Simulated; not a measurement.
Which isomer of C4H5NO gives these data?

These gas-phase data were calculated for one isomer of C4H5NO at B3LYP-D3(BJ)/def2-SVP (harmonic, unscaled wavenumbers; equilibrium rotational constants with average atomic masses):

```
rotational constants            : 6.603, 2.53, 1.968 GHz
all wavenumbers above 1500 cm⁻¹ : 3160, 3151, 3060, 3003, 2924, 2378, 1862
```

Candidates:

(1) `C[C@H](C#N)C=O`, a singlet
(2) `Cc1ccno1`, a singlet
(3) `C#CCC(N)=O`, a singlet

**Question.** Which structure fits?

**Answer.** Candidate (1). No mode falls between 3250 and 3800 cm⁻¹, where the N–H stretch of (3) would stand. The band at 2378 cm⁻¹ lies where the C≡N stretch is expected; (2) has no mode between 2050 and 2420 cm⁻¹.

The same quantities for all candidates:

|  | rotational constants (GHz) | wavenumbers above 1500 cm⁻¹ | E above the lowest, B3LYP-D3(BJ)/def2-SVP (kcal/mol) |
| --- | --- | --- | --- |
| (1) | 6.603, 2.53, 1.968 | 3160, 3151, 3060, 3003, 2924, 2378, 1862 | 0.0 |
| (2) | 9.254, 3.554, 2.61 | 3275, 3236, 3152, 3111, 3040, 1653, 1536 | 12.3 |
| (3) | 9.265, 2.297, 1.862 | 3715, 3578, 3468, 3096, 3052, 2225, 1835, 1584 | 11.5 |

Harmonic stretches to hydrogen usually lie a few per cent above observed fundamentals. Each candidate is one conformer. Programs: an electronic-structure code.

Timing: 6 timed runs behind this (inputs of 11 atoms) took 12 to 99 s of wall time each (median 65 s), on 2 threads of Intel Xeon Platinum 8375C (Ice Lake). Launch command: `dft run input.yaml --threads 2 --pin off --max-ram 4350MiB --events-out events.jsonl --progress --plain --runs-dir runs`. The hosts were shared, so the times are rough. The program was a development build.
